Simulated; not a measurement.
Results of r²SCAN+rVV10 (PAW) for 1T (CdI2-type) VSe₂ (undistorted form, which takes a superstructure on cooling).

Rigid layers of the crystal as relaxed at this level are moved apart or together:

| run | k mesh | layer repeat (Å) | energy against free layers (meV/Å²) | gap on the mesh (eV) |
|---|---|---|---|---|
| 1 | 12×12×6 | 5.8 | -17.69 | 0.000 |
| 2 | 12×12×6 | 5.95 | -21.38 | 0.000 |
| 3 | 12×12×6 | 6.1 | -23.15 | 0.000 |
| 4 | 12×12×6 | 6.3 | -23.46 | 0.000 |
| 5 | 12×12×6 | 6.6 | -21.45 | 0.000 |
| 6 | 12×12×6 | 7.1 | -15.99 | 0.000 |
| 7 | 12×12×4 | 8.1 | -7.67 | 0.000 |
| 8 | 12×12×4 | 10.1 | -2.30 | 0.000 |

The lowest energy of these points lies at a layer repeat of 6.30 Å.

The layers are treated as non-magnetic: no magnetic moments are set, and the ferromagnetic state that density functionals tend to favour for single layers of VSe₂ is not tried. Spin–orbit coupling is not included.
